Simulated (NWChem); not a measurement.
Species: pyridine (C5H5N); SMILES c1ccncc1

Computed with NWChem. Pople sets run with spherical d functions. Structure relaxed at the PBE0/def2-SVP level. B3LYP is NWChem's, with the RPA form of VWN correlation. Total energies compare along this basis series because the functional is fixed.

```
level            basis functions  energy (Ha)  highest occupied level (eV)  orbital gap (eV)  dipole (D)
---------------  ---------------  -----------  ---------------------------  ----------------  ----------
B3LYP/STO-3G                  35    -245.1775                        -4.53              6.35        1.99
B3LYP/3-21G                   64    -246.9122                        -6.54              6.06        2.23
B3LYP/6-31G*                  94    -248.2794                        -6.82              6.25        2.16
B3LYP/6-31+G*                118    -248.2905                        -7.16              6.14        2.36
B3LYP/def2-SVP               109    -248.1052                        -6.94              6.11        2.13
B3LYP/def2-SVPD              160    -248.1187                        -7.16              6.07        2.25
B3LYP/def2-TZVP              216    -248.3786                        -7.15              6.12        2.22
```
